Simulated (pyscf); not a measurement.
# Substitution at Si: `[F][C]([F])([F])[SiH3]` + `[OH]` [doublet] → `[OH][SiH2][C]([F])([F])[F]` + `[H]` [doublet]

Gas phase, doublet surface, charge 0. Bonds broken: Si1–H3. Bonds formed: Si1–O2. PySCF, gas phase, ωB97X-D3(BJ)/def2-SVP geometries.

Transition state (Å):

```xyz
10

Si    -0.3196     0.0131    -0.0525
O      1.7487     0.9885    -1.0950
H      0.6992     0.7325     0.7776
H     -0.9976     0.8715    -1.0493
H      0.1752    -1.2763    -0.5947
H      2.4998     0.4540    -0.7650
F     -2.7125    -1.1201     0.6364
C     -1.6799    -0.4854     1.2302
F     -2.1910     0.5840     1.8744
F     -1.1942    -1.3202     2.1740
```

One imaginary mode, 78i cm⁻¹; descent along it reached the two sides named.

| bond | change | reactant side (Å) | saddle | product side |
|---|---|---|---|---|
| Si1–H3 | breaks | 1.485 | 1.498 | 4.0 |
| Si1–O2 | forms | 2.8 | 2.513 | 1.658 |

Electronic energies relative to the separated reactants (kcal/mol):

| level | barrier | reaction energy | reverse barrier |
|---|---|---|---|
| ωB97X-D3(BJ)/def2-TZVP | -3.2 | -31.6 | 28.4 |
| PBE/def2-TZVP | -7.8 | -34.2 | 26.4 |
| r²SCAN/def2-TZVP | -5.4 | -31.4 | 26.0 |
| B3LYP-D3(BJ)/def2-TZVP | -4.2 | -29.3 | 25.1 |
| PBE0-D3(BJ)/def2-TZVP | -4.1 | -31.9 | 27.8 |
| M06-2X/def2-TZVP | -3.1 | -35.4 | 32.3 |
| ωB97M-D3(BJ)/def2-TZVP | -3.3 | -32.0 | 28.7 |
| HF/def2-TZVP | 4.3 | -19.2 | 23.5 |

With ωB97M-D3(BJ)/def2-TZVP energies and thermal terms (ideal gas, 1 atm, RRHO with modes under 100 cm⁻¹ raised to 100, one conformer, R ln 2 for chiral ones without a mode under 150 cm⁻¹), in kcal/mol:

```tsv
T (K)	ΔH‡	ΔG‡	ΔH	ΔG
298	-2.7	5.8	-33.0	-31.1
600	-2.6	14.3	-32.1	-29.5
900	-2.3	22.7	-31.2	-28.3
1200	-2.0	31.1	-30.4	-27.5
```

At ωB97X-D3(BJ), B3LYP-D3(BJ), PBE0-D3(BJ), M06-2X, ωB97M-D3(BJ) the saddle lies under the separated reactants, which points to a path from their complex (located at ωB97X-D3(BJ) alone). PBE and r²SCAN put this geometry lower still. All levels but ωB97X-D3(BJ) are single points on that functional's saddle; their own saddles were not searched for and may lie elsewhere. This is the saddle that the search found; another between the same sides may lie lower. The angle at the attacked Si is 59° (front-side attack). Left out: orbital degeneracy and the spin-orbit lowering of OH.
